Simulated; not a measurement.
Input file:

```yaml
crystal:
  periodic: [false, false, false]
  atoms:
    - {symbol: Ge, position_ang: [0.000000, 0.000000, 0.000000]}
    - {symbol: B, position_ang: [0.000000, 0.000000, 6.771000]}
basis:
  gaussian: {orbitals: 6-31G}
magnetization: {spin_polarized: false, initial_magnetization: 3}
correlation: {active_space: {window: {electrons: 3, orbitals: 6}, states: [{multiplicity: 4, weights: [1, 1, 1, 1]}], root: 3}}
scf: {lower_state_search: light}
output: {forces: true}
```

```sh
$ dft run in.yaml --threads 1 --pin off --events-out ev --progress --plain --max-ram 2393MiB
```

The program prints:

```
580 factors; integrals over basis functions are off by at most 5.1e-8 eV
mean field evaluation 1: about -57125.1523 eV, gradient 9.7e0 eV
mean field evaluation 2: about -57125.1523 eV, gradient 9.7e0 eV
mean field evaluation 4: about -57101.3675 eV, gradient 2.8e1 eV
mean field evaluation 8: about -57130.5250 eV, gradient 8.1e-2 eV
mean field evaluation 16: about -57130.0525 eV, gradient 5.7e0 eV
mean field evaluation 32: about -57130.5298 eV, gradient 1.2e-3 eV
mean field evaluation 64: about -57130.5313 eV, gradient 9.2e-1 eV
mean field evaluation 96: about -57130.5313 eV, gradient 5.5e-2 eV
mean field evaluation 128: about -57130.5309 eV, gradient 1.6e-2 eV
mean field evaluation 160: about -57130.5325 eV, gradient 1.9e-2 eV
mean field evaluation 192: about -57130.5326 eV, gradient 4.0e-3 eV
mean field evaluation 224: about -57130.5279 eV, gradient 3.0e-1 eV
mean field evaluation 256: about -57130.5265 eV, gradient 3.2e-4 eV
mean field evaluation 288: about -57130.5178 eV, gradient 2.4e-1 eV
mean field evaluation 320: about -57130.5265 eV, gradient 1.3e-3 eV
mean field evaluation 352: about -57130.5263 eV, gradient 2.8e-6 eV
mean field -57130.53270520 eV, -2099.5083524501 hartree, gradient 4.0e-6 eV, S^2 3.750000; 23 other end points of the search recorded, 0 dependent functions left out
reference -57130.53270520 eV, -2099.5083524501 hartree; 20, 17 occupied and 18, 21 virtual orbitals, 580 factors
state -57130.53210560 eV, -2099.5083304155 hartree
state -57130.52839935 eV, -2099.5081942130 hartree
state -57130.52782419 eV, -2099.5081730763 hartree
state -57130.52708086 eV, -2099.5081457594 hartree
the calculation of the forces begins
Total energy: -57130.52708086 eV, -2099.5081457594 hartree
Atom 0 at     0.000000     0.000000     0.000000 Å, force    -0.000000    -0.000000     0.000294 eV/Å
Atom 1 at     0.000000     0.000000     6.771000 Å, force     0.000000     0.000000    -0.000294 eV/Å
Dipole moment:    -0.000000    -0.000000     0.001660 e Å
```

Natural occupations, averaged over the states: 0.9546 0.7339 0.4043 0.3116 0.3087 0.2870.

Forces (eV/Å):
```
Ge  0.000 0.000 0.000
B   0.000 0.000 0.000
```

Ran on 1 thread of Arm Neoverse N1, shared host: 21 s wall, 0.23 GiB peak host memory.
